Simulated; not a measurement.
Program: an electronic-structure code.

input.yaml

```yaml
crystal:
  periodic: [false, false, false]
  atoms:
    - { symbol: B, position_ang: [0.016588, 0.097827, -0.304234] }
    - { symbol: H, position_ang: [-0.162774, -0.356457, 0.802984] }
    - { symbol: "N", position_ang: [1.280262, 0.013969, -0.871] }
    - { symbol: H, position_ang: [2.070198, -0.412179, -0.403655] }
    - { symbol: H, position_ang: [1.500955, 0.372782, -1.791026] }
    - { symbol: H, position_ang: [-0.876252, 0.622082, -0.930564] }
    - { symbol: H, position_ang: [0.085423, -0.338024, 3.887496] }
magnetization:
  spin_polarized: true
  initial_magnetization: 1
basis:
  gaussian: { orbitals: def2-SVP }
hamiltonian:
  xc: pbe0
  dispersion: d4
neb:
  order_check: false
  images: 5
  f_tol: 0.05
  max_iterations: 8
  max_displacement: 0.02
  optimiser: fire
  final_atoms:
    - { symbol: B, position_ang: [0.13030234, -0.16624422, -0.52673382] }
    - { symbol: H, position_ang: [-0.24794256, -0.3777179, 2.31303214] }
    - { symbol: "N", position_ang: [1.3710883, 0.00407326, -1.10000696] }
    - { symbol: H, position_ang: [2.14595891, -0.63034041, -0.94517104] }
    - { symbol: H, position_ang: [1.60525877, 0.77830158, -1.71701479] }
    - { symbol: H, position_ang: [-0.81854354, 0.56553949, -0.68259442] }
    - { symbol: H, position_ang: [-0.27172221, -0.1736118, 3.0484899] }
  initial_path:
    images:
      - { positions_ang: [[0.016588, 0.097827, -0.304234], [-0.162774, -0.356457, 0.802984], [1.280262, 0.013969, -0.871], [2.070198, -0.412179, -0.403655], [1.500955, 0.372782, -1.791026], [-0.876252, 0.622082, -0.930564], [0.085423, -0.338024, 3.887496]] }
      - { positions_ang: [[0.01129206, 0.0747628, -0.20271055], [-0.10896977, -0.24792541, 1.01502441], [1.30104814, 0.00846164, -0.83889792], [1.96875105, -0.58485882, -0.62392469], [1.61301131, 0.54978207, -1.53233203], [-0.92676958, 0.44863594, -0.81825039], [0.05603679, -0.24885822, 3.39109216]] }
      - { positions_ang: [[0.00599611, 0.0516986, -0.1011871], [-0.05516554, -0.13939383, 1.22706482], [1.32183428, 0.00295428, -0.80679584], [1.8673041, -0.75753864, -0.84419437], [1.72506763, 0.72678214, -1.27363806], [-0.97728716, 0.27518988, -0.70593678], [0.02665058, -0.15969244, 2.89468833]] }
      - { positions_ang: [[0.00070017, 0.0286344, 0.00033635], [-0.00136131, -0.03086224, 1.43910523], [1.34262042, -0.00255307, -0.77469376], [1.76585714, -0.93021845, -1.06446406], [1.83712394, 0.90378222, -1.01494409], [-1.02780474, 0.10174381, -0.59362317], [-0.00273562, -0.07052666, 2.39828449]] }
      - { positions_ang: [[0.04390089, -0.03632514, -0.17535371], [-0.08355506, -0.14648079, 1.7304142], [1.35210971, -0.0003443, -0.8831315], [1.89255773, -0.83025911, -1.02469972], [1.75983555, 0.86195534, -1.24896766], [-0.95805101, 0.25634237, -0.62328025], [-0.09239782, -0.10488838, 2.61501963]] }
      - { positions_ang: [[0.08710162, -0.10128468, -0.35104376], [-0.16574881, -0.26209934, 2.02172317], [1.361599, 0.00186448, -0.99156923], [2.01925832, -0.73029976, -0.98493538], [1.68254716, 0.82012846, -1.48299122], [-0.88829727, 0.41094093, -0.65293733], [-0.18206002, -0.13925009, 2.83175476]] }
      - { positions_ang: [[0.13030234, -0.16624422, -0.52673382], [-0.24794256, -0.3777179, 2.31303214], [1.3710883, 0.00407326, -1.10000696], [2.14595891, -0.63034041, -0.94517104], [1.60525877, 0.77830158, -1.71701479], [-0.81854354, 0.56553949, -0.68259442], [-0.27172221, -0.1736118, 3.0484899]] }
  n_images: 5
```

Run as:

```bash
$ dft run input.yaml --threads 1 --pin off --max-ram 2048MiB --backend cpu --events-out ev --progress --plain --runs-dir out
```

**Question.** What does the program answer?

**Answer.** The input was rejected before any iteration.

```
Error: YAML parse error: error: line 43 column 3: unknown field `n_images`, expected one of images, spring, climbing, order_check, relax_end_points, f_tol, exx_force_gate, max_iterations, max_displacement, density_extrapolation, optimiser, initial_path, freeze_fraction, magnetization_jump, magnetization_bend, levels_near_fermi, parallel_images, constraints, final_atoms
  --> <input>:43:3
   |
41 |       - { positions_ang: [[0.08710162, -0.10128468, -0.35104376], […
42 |       - { positions_ang: [[0.13030234, -0.16624422, -0.52673382], […
43 |   n_images: 5
   |   ^ unknown field `n_images`, expected one of images, spring, climbing, order_check, relax_end_points, f_tol, exx_force_gate, max_iterations, max_displacement, density_extrapolation, optimiser, initial_path, freeze_fraction, magnetization_jump, magnetization_bend, levels_near_fermi, parallel_images, constraints, final_atoms
```

Timing: the PBE0-D4/def2-SVP path search behind this (7 atoms in its input) lasted 0.02 s of wall time on one thread of Arm Neoverse V2. The host was shared, so the time is rough. The program was a development build.
